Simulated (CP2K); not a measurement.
# NF3 (nitrogen trifluoride) at HF/STO-3G, part 2 of 2

CP2K 2026.2. The steps go on from the part before.

### Step 3. The doublet cation at the same level

molecule.xyz

```xyz
4

F      0.614010     0.000340     1.066930
N      0.353420    -0.074150    -0.266250
F     -0.636280    -1.006490    -0.312240
F     -0.331150     1.080310    -0.488440
```

calc.inp

```
&GLOBAL
  PROJECT_NAME calc
  RUN_TYPE ENERGY
  PRINT_LEVEL MEDIUM
&END GLOBAL

&FORCE_EVAL
  METHOD QUICKSTEP
  &DFT
    BASIS_SET_FILE_NAME ./sto_3g.basis
    POTENTIAL_FILE_NAME POTENTIAL
    CHARGE 1
    MULTIPLICITY 2
    LSD T
    # Quickstep
    &QS
      METHOD GAPW
      EPS_DEFAULT 1.0E-10
    &END QS
    # real-space grids
    &MGRID
      CUTOFF 280
      REL_CUTOFF 50
      NGRIDS 4
    &END MGRID
    &POISSON
      PERIODIC NONE
      POISSON_SOLVER MULTIPOLE
    &END POISSON
    &SCF
      SCF_GUESS ATOMIC
      EPS_SCF 1.0E-06
      MAX_SCF 50
      &OT
        MINIMIZER DIIS
        PRECONDITIONER FULL_ALL
      &END OT
      &OUTER_SCF
        EPS_SCF 1.0E-06
        MAX_SCF 5
      &END OUTER_SCF
    &END SCF
    # functional
    &XC
      &XC_FUNCTIONAL NONE
      &END XC_FUNCTIONAL
      &HF
        FRACTION 1
        &SCREENING
          EPS_SCHWARZ 1.0E-10
        &END SCREENING
        &MEMORY
          MAX_MEMORY 1050
        &END MEMORY
      &END HF
    &END XC
    # extra output
    &PRINT
      &MOMENTS
        PERIODIC F
        REFERENCE COM
        MAX_MOMENT 1
      &END MOMENTS
      &MO_CUBES
        NLUMO 1
        NHOMO -1
        WRITE_CUBE F
      &END MO_CUBES
      &LOWDIN ON
      &END LOWDIN
      &HIRSHFELD OFF
      &END HIRSHFELD
    &END PRINT
  &END DFT
  # structure
  &SUBSYS
    # box in angstrom
    &CELL
      ABC 8.3 9.1 8.6
      PERIODIC NONE
    &END CELL
    &TOPOLOGY
      COORD_FILE_NAME molecule.xyz
      COORD_FILE_FORMAT XYZ
      &CENTER_COORDINATES
      &END CENTER_COORDINATES
    &END TOPOLOGY
    &KIND F
      BASIS_SET STO-3G
      POTENTIAL ALL
      LEBEDEV_GRID 194
      RADIAL_GRID 100
    &END KIND
    &KIND N
      BASIS_SET STO-3G
      POTENTIAL ALL
      LEBEDEV_GRID 194
      RADIAL_GRID 100
    &END KIND
  &END SUBSYS
&END FORCE_EVAL
```

Command:

```bash
OMP_NUM_THREADS=1 cp2k.psmp -i calc.inp > calc.out 2>&1
```

The program printed:

```text
CP2K| version string:                                       CP2K version 2026.2
 CP2K| Input file name                                                  calc.inp

 GLOBAL| Basis set file name                                      ./sto_3g.basis
 GLOBAL| Potential file name                                           POTENTIAL
 GLOBAL| Coordinate file name                                       molecule.xyz
 GLOBAL| Method name                                                        CP2K
 GLOBAL| Project name                                                       calc
 GLOBAL| Run type                                                         ENERGY
 GLOBAL| FFT library                                                       FFTW3
 GLOBAL| Diagonalization library                                       ScaLAPACK
 GLOBAL| Global print level                                               MEDIUM
 GLOBAL| Total number of message passing processes                             1
 GLOBAL| Number of threads for this process                                    1
 GLOBAL| CPU model name                                                  UNKNOWN

 CELL| Volume [angstrom^3]:                                           649.558000
 CELL| Vector a [angstrom]:       8.300     0.000     0.000   |a| =     8.300000
 CELL| Vector b [angstrom]:       0.000     9.100     0.000   |b| =     9.100000
 CELL| Vector c [angstrom]:       0.000     0.000     8.600   |c| =     8.600000
 CELL| Angle (b,c), alpha [degree]:                                    90.000000
 CELL| Angle (a,c), beta  [degree]:                                    90.000000
 CELL| Angle (a,b), gamma [degree]:                                    90.000000
 CELL| Numerically orthorhombic:                                             YES
 CELL| Periodicity                                                          NONE

 GENERATE|  Preliminary Number of Bonds generated:                             0
 GENERATE|  Achieved consistency in connectivity generation.

 PW_GRID| Information for grid number                                          1
 PW_GRID| Cutoff [a.u.]                                                     38.4
 PW_GRID| spherical cutoff:                                                   NO
 PW_GRID|   Bounds   1              0      49                Points:          50
 PW_GRID|   Bounds   2              0      49                Points:          50
 PW_GRID|   Bounds   3              0      49                Points:          50
 PW_GRID| Volume element (a.u.^3)  0.3507E-01     Volume (a.u.^3)      4383.4347
 PW_GRID| Grid span                                                    HALFSPACE

 DFT| Spin unrestricted (spin-polarized) Kohn-Sham calculation               UKS
 DFT| Multiplicity                                                             2
 DFT| Number of spin states                                                    2
 DFT| Charge                                                                   1
 DFT| Self-interaction correction (SIC)                                       NO
 DFT| Cutoffs: density                                              1.000000E-10
 DFT|          gradient                                             1.000000E-10
 DFT|          tau                                                  1.000000E-10
 DFT|          cutoff_smoothing_range                               0.000000E+00
 DFT| XC density smoothing                                                  NONE
 DFT| XC derivatives                                                          PW

 FUNCTIONAL| NO EXCHANGE-CORRELATION FUNCTIONAL USED.

 QS| Method:                                                                GAPW
 QS| Density plane wave grid type                        NON-SPHERICAL FULLSPACE
 QS| Number of grid levels:                                                    4
 QS| Density cutoff [a.u.]:                                                140.0
 QS| Multi grid cutoff [a.u.]: 1) grid level                               140.0
 QS|                           2) grid level                                46.7
 QS|                           3) grid level                                15.6
 QS|                           4) grid level                                 5.2
 QS| Grid level progression factor:                                          3.0
 QS| Relative density cutoff [a.u.]:                                        25.0
 QS| Interaction thresholds: eps_pgf_orb:                                1.0E-05
 QS|                         eps_filter_matrix:                          0.0E+00
 QS|                         eps_core_charge:                            1.0E-12
 QS|                         eps_rho_gspace:                             1.0E-10
 QS|                         eps_rho_rspace:                             1.0E-10
 QS|                         eps_gvg_rspace:                             1.0E-05
 QS|                         eps_ppl:                                    1.0E-02
 QS|                         eps_ppnl:                                   1.0E-07
 QS| GAPW|      One center basis from orbital basis primitives
 QS| GAPW|                   eps_fit:                                    1.0E-04
 QS| GAPW|                   eps_iso:                                    1.0E-12
 QS| GAPW|                   eps_svd:                                    1.0E-08
 QS| GAPW|                   eps_cpc:                                    1.0E-10
 QS| GAPW|   atom-r-grid: quadrature:                                     GC_LOG
 QS| GAPW|      atom-s-grid:  max l :                                          2
 QS| GAPW|      max_l_rho0 :                                                   2

 ATOMIC KIND INFORMATION
[... 184 lines left out ...]
 Energy components [Hartree]           Total Energy ::          -97.574190338476
[... 2 lines left out ...]
                                   Potential Energy ::         -194.639940790798
[... 3 lines left out ...]
                                     Coulomb Energy ::           50.896060337386
[... 26 lines left out ...]
                                        Band Energy ::          -28.559935824668
[... 3 lines left out ...]
                                        Core Energy ::          -73.662419032170
[... 50 lines left out ...]
  Step     Update method      Time    Convergence         Total energy    Change
[... 6 lines left out ...]
  Decoupling Energy:                                               0.0989417362
[... 5 lines left out ...]
  Decoupling Energy:                                               0.0991728366
[... 5 lines left out ...]
  Decoupling Energy:                                               0.0992757441
[... 5 lines left out ...]
  Decoupling Energy:                                               0.0992707962
[... 5 lines left out ...]
  Decoupling Energy:                                               0.0992530904
[... 5 lines left out ...]
  Decoupling Energy:                                               0.0992478160
[... 5 lines left out ...]
  Decoupling Energy:                                               0.0992241602
[... 5 lines left out ...]
  Decoupling Energy:                                               0.0992142024
[... 5 lines left out ...]
  Decoupling Energy:                                               0.0991576730
[... 5 lines left out ...]
  Decoupling Energy:                                               0.0991610176
[... 5 lines left out ...]
  Decoupling Energy:                                               0.0991615021
[... 5 lines left out ...]
  Decoupling Energy:                                               0.0991572059
[... 5 lines left out ...]
  Decoupling Energy:                                               0.0991477729
[... 5 lines left out ...]
  Decoupling Energy:                                               0.0991300414
[... 5 lines left out ...]
  Decoupling Energy:                                               0.0991372056
[... 5 lines left out ...]
  Decoupling Energy:                                               0.0991440151
[... 17 lines left out ...]
  Core Hamiltonian energy:                                    -21.34172692874740
[... 2 lines left out ...]
  Hartree-Fock Exchange energy:                               -36.31218205391640
[... 19 lines left out ...]
  Step     Update method      Time    Convergence         Total energy    Change
[... 5 lines left out ...]
  Decoupling Energy:                                               0.0991430556
[... 5 lines left out ...]
  Decoupling Energy:                                               0.0991436147
[... 5 lines left out ...]
  Decoupling Energy:                                               0.0991421382
[... 5 lines left out ...]
  Decoupling Energy:                                               0.0991428062
[... 5 lines left out ...]
  Decoupling Energy:                                               0.0991429328
[... 5 lines left out ...]
  Decoupling Energy:                                               0.0991429990
[... 5 lines left out ...]
  Decoupling Energy:                                               0.0991430136
[... 5 lines left out ...]
  Decoupling Energy:                                               0.0991430090
[... 2 lines left out ...]
  *** SCF run converged in    24 steps ***

  Electronic density on regular grids:        -23.9882390878        9.0117609122
  Core density on regular grids:               34.0000000000        0.0000000000
  Hard and soft densities (Lebedev):          -34.8969799163      -25.8851450758
  Total Rho_soft + Rho1_hard - Rho1_soft      -33.0000739284
  Total charge density (r-space):               0.9999260716
  Total Rho_soft + Rho0_soft (g-space):         0.9999258293

  Overlap energy of the core charge distribution:               0.00000000009658
  Self energy of the core charge distribution:               -361.48974579757913
  Core Hamiltonian energy:                                    -21.33764291473525
  Hartree energy:                                              55.30032086095922
  Exchange-correlation energy:                                  0.00000000000000
  Hartree-Fock Exchange energy:                               -36.31755416076384

  GAPW| Exc from hard and soft atomic rho1:                     0.00000000000000
  GAPW| local Eh = 1 center integrals:                         16.45286019614673

  Total energy:                                              -347.39176181587567

  outer SCF iter =    2 RMS gradient =   0.91E-06 energy =       -347.3917618159
  outer SCF loop converged in   2 iterations or   74 steps

  Integrated spin density:                                          0.9999955319
  Integrated absolute spin density:                                 1.2097075084
  Ideal and single determinant S**2 :                    0.750000       0.793009

 !-----------------------------------------------------------------------------!
                     Mulliken Population Analysis

 #  Atom  Element  Kind  Atomic population (alpha,beta) Net charge  Spin moment
       1     F        1         4.483761     4.336266     0.179973     0.147496
       2     N        2         3.548840     2.991174     0.459986     0.557666
       3     F        1         4.483655     4.336381     0.179964     0.147275
       4     F        1         4.483743     4.336180     0.180077     0.147563
 # Total charge and spin       17.000000    16.000000     1.000000     1.000000

 !-----------------------------------------------------------------------------!

 LOWDIN POPULATION ANALYSIS

 #  Atom  Element  Kind  Atomic population (alpha,beta) Net charge  Spin moment
       1     F        1         4.481018     4.334714     0.184268     0.146305
       2     N        2         3.557060     2.995828     0.447112     0.561232
       3     F        1         4.480921     4.334829     0.184250     0.146092
       4     F        1         4.481001     4.334630     0.184370     0.146371
 # Total charge and spin       17.000000    16.000000     1.000000     1.000000

 ELECTRIC/MAGNETIC MOMENTS
  Reference Point [Bohr]              7.81645197      8.53836036      7.61460115
  Charges
    Electronic=    -33.00000000    Core=    34.00000000    Total=     1.00000000
  Dipoles are based on the traditional operator.
  Dipole moment [Debye]
    X=  0.5790460E+00 Y= -0.1211157E+00 Z= -0.4364061E+00  Total=      0.7351283

  Eigenvalues of the occupied subspace spin            1
 ---------------------------------------------
     -26.54550412    -26.54540570    -26.54536578    -16.14449331
      -2.11078334     -1.95504954     -1.95500739     -1.42808213
      -1.14518207     -1.11821987     -1.11818390     -0.98589483
      -0.98584080     -0.93363850     -0.90368978     -0.90361608
      -0.87673823
 Fermi Energy [eV] :  -23.857260

  Eigenvalues of the occupied subspace spin            2
 ---------------------------------------------
     -26.54084214    -26.54075871    -26.54072402    -16.12843982
      -2.08122617     -1.92884171     -1.92882364     -1.35060726
      -1.09103766     -1.09100094     -1.02843863     -0.92671270
      -0.91382117     -0.91373221     -0.90205404     -0.90200974
 Fermi Energy [eV] :  -24.544933

  Using OT eigensolver for additional unoccupied orbitals spin            1
  Lowest Eigenvalues of the unoccupied subspace spin            1
 -----------------------------------------------------
 OT| Eigensolver reached convergence in 9 iterations
       0.00500657

  Using OT eigensolver for additional unoccupied orbitals spin            2
  Lowest Eigenvalues of the unoccupied subspace spin            2
 -----------------------------------------------------
 OT| Eigensolver reached convergence in 13 iterations
      -0.31996497

 HOMO - LUMO gap [eV] :   23.993496
 HOMO - LUMO gap [eV] :   15.838244

 ENERGY| Total FORCE_EVAL ( QS ) energy [hartree]           -347.391761815875668

 MEMORY| Estimated peak process memory [MiB]                                 422

 -------------------------------------------------------------------------------
 ----                             MULTIGRID INFO                            ----
 -------------------------------------------------------------------------------
 count for grid        1:           1195          cutoff [a.u.]          140.00
 count for grid        2:            194          cutoff [a.u.]           46.67
 count for grid        3:             33          cutoff [a.u.]           15.56
 count for grid        4:              0          cutoff [a.u.]            5.19
 total gridlevel count  :           1422

 -------------------------------------------------------------------------------
 -                                                                             -
 -                                T I M I N G                                  -
 -                                                                             -
 -------------------------------------------------------------------------------
 SUBROUTINE                       CALLS  ASD         SELF TIME        TOTAL TIME
                                MAXIMUM       AVERAGE  MAXIMUM  AVERAGE  MAXIMUM
 CP2K                                 1  1.0    0.011    0.011   20.908   20.908
 qs_energies                          1  2.0    0.000    0.000   20.679   20.679
 scf_env_do_scf                       1  3.0    0.000    0.000   20.398   20.398
 scf_env_do_scf_inner_loop           74  4.0    0.006    0.006   19.860   19.860
 fft_wrap_pw1pw2                   1490  9.3    0.019    0.019   15.384   15.384
 fft_wrap_pw1pw2_140                596 10.1    0.093    0.093   14.205   14.205
 qs_ks_update_qs_env                 76  5.0    0.000    0.000   10.942   10.942
 rebuild_ks_matrix                   74  6.0    0.000    0.000   10.938   10.938
 qs_ks_build_kohn_sham_matrix        74  7.0    0.010    0.010   10.938   10.938
 fft3d_s                           1491 11.3    9.743    9.743    9.755    9.755
 qs_rho_update_rho_low               75  5.0    0.001    0.001    8.462    8.462
 calculate_rho_elec                 150  6.0    0.368    0.368    8.447    8.447
 density_rs2pw                      150  7.0    0.006    0.006    7.782    7.782
 sum_up_and_integrate                74  8.0    0.001    0.001    5.183    5.183
 integrate_v_rspace                 148  9.0    0.004    0.004    5.182    5.182
 -------------------------------------------------------------------------------

 -------------------------------------------------------------------------------
```

Wall time 21 s (1 thread of Arm Neoverse V1, shared host); peak memory 0.41 GiB.

### Step 4. Outcome

What follows sums up all 2 parts.

At HF/STO-3G:

```
                                          quantity          value
                         singlet NF3: total energy  -347.75086 Eh
                        singlet NF3: dipole moment         0.39 D
                          singlet NF3: HOMO energy      -10.61 eV
                          singlet NF3: LUMO energy       12.80 eV
                        singlet NF3: HOMO–LUMO gap       23.41 eV
                      doublet cation: total energy  -347.39176 Eh
doublet cation: HOMO energy (highest over α and β)      -23.86 eV
 doublet cation: LUMO energy (lowest over α and β)       -8.71 eV
                              doublet cation: ⟨S²⟩          0.793
vertical ionisation energy (to the doublet cation)       9.772 eV
```

The vertical ionisation energy comes to 9.77 eV (225 kcal/mol). −ε(HOMO) before ionisation, 10.61 eV, is 0.84 eV above this ionisation energy. In a minimal basis such a difference can be off by several eV, whatever the method.
